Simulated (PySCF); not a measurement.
One formula, C4H5F, several structures.

PySCF, wB97X-D/def2-SVPD, density fitting, gas phase; each molecule at its own PBE0-D3(BJ)/def2-SVP geometry, one conformer. Singlet excitations by full TDDFT with frozen cores, triplets by Tamm–Dancoff TDDFT and ionisation energies by ΔSCF, from the lowest of the holes tried. 

Torsions of the conformers computed, which needn't be the lowest (atom-mapped SMILES):
- `[F:1][CH2:2][C:3]1=[CH:4][CH2:5]1`: F1–C2–C3–C4 0°
- `[CH2:1]=[CH:2][C:3](=[CH2:4])[F:5]`: C1–C2–C3–C4 180°

Reference: `C=C1C[C@@H]1F`, with HOMO energy -9.76 eV, LUMO energy 1.21 eV, lowest singlet excitation 6.20 eV, lowest triplet excitation 4.26 eV, mean polarisability 49.2 au, dipole moment 1.77 D and vertical ionisation energy 10.14 eV.

Changes against it:

| molecule | Δ electronic energy (kcal/mol) | Δ HOMO energy (eV) | Δ LUMO energy (eV) | Δ lowest singlet excitation (eV) | Δ lowest triplet excitation (eV) | Δ mean polarisability (au) | Δ dipole moment (D) | Δ vertical ionisation energy (eV) |
| --- | --- | --- | --- | --- | --- | --- | --- | --- |
| F[C@H]1C=CC1 | -12.7 | +0.13 | +0.40 | +0.84 | +0.11 | -3.4 | +0.24 | -0.09 |
| FC=C1CC1 | -3.2 | +0.63 | +0.80 | +0.98 | +0.17 | -0.2 | +0.04 | -0.59 |
| C=CC(=C)F | -20.7 | +0.96 | -0.60 | -0.33 | -0.98 | +5.8 | -0.38 | -1.02 |
| C#C[C@H](C)F | -1.3 | -0.27 | +0.78 | +0.04 | +1.09 | -0.9 | +0.15 | +0.42 |
| C[C@@H]1C=C1F | +16.6 | +0.63 | +1.02 | +0.58 | +0.33 | -2.5 | -0.49 | -0.55 |

Rows whose labels were lost:

```csv
row,Δ electronic energy (kcal/mol),Δ HOMO energy (eV),Δ LUMO energy (eV),Δ lowest singlet excitation (eV),Δ lowest triplet excitation (eV),Δ mean polarisability (au),Δ dipole moment (D),Δ vertical ionisation energy (eV)
P,-15.1,+0.78,+1.20,+0.94,+0.26,-3.2,-0.22,-0.72
Q,+7.4,+0.72,+1.33,+1.10,+2.51,-5.3,-0.45,-0.68
R,+12.7,+0.73,+0.73,+0.32,+0.02,-2.0,-0.46,-0.66
```

Task: Which row belongs to which of `F[C@]12C[C@H]1C2`, `FC1=CCC1` and `FCC1=CC1`?

Result: P = `FC1=CCC1`, Q = `F[C@]12C[C@H]1C2` and R = `FCC1=CC1`. P and Q are told apart most clearly by the electronic energy (-15.1 against +7.4 kcal/mol); P and R are told apart most clearly by the electronic energy (-15.1 against +12.7 kcal/mol); Q and R are told apart most clearly by the lowest triplet excitation (+2.51 against +0.02 eV); R comes close to the labelled row of `C[C@@H]1C=C1F` in every column.

Task: Which row has the smallest HOMO–LUMO gap and which the largest, and does the HOMO or the LUMO shift more there?

Result: Smallest, counted from the reference: `C=CC(=C)F`, -1.56 eV (HOMO +0.96, LUMO -0.60), the larger shift being that of the HOMO. Largest: `C#C[C@H](C)F`, +1.05 eV (HOMO -0.27, LUMO +0.78), the larger shift being that of the LUMO.

Task: Fit a straight line for the change of the vertical ionisation energy against that of the lowest triplet excitation over the labelled rows, and test it on P, Q and R.

Result: Over the 5 labelled rows the slope is 0.651 eV/eV, the intercept -0.46 eV, r = 0.88 and the standard error 0.3 eV. P: predicted -0.29, computed -0.72 eV; Q: predicted +1.17, computed -0.68 eV; R: predicted -0.45, computed -0.66 eV. The mean miss is 0.83 eV, against 0.32 eV for guessing the labelled rows' mean: the line is of no use for them.

Note: wB97X-D ran without an empirical dispersion term, which enters the total energy and its gradient alone.

Cost: 9 timed runs behind this (TDDFT wB97X-D/def2-SVPD; inputs of 10 atoms) took 18 to 70 s of wall time each (median 22 s), on one thread of Arm Neoverse V1 (where recorded). Some hosts were shared, so the times are rough.
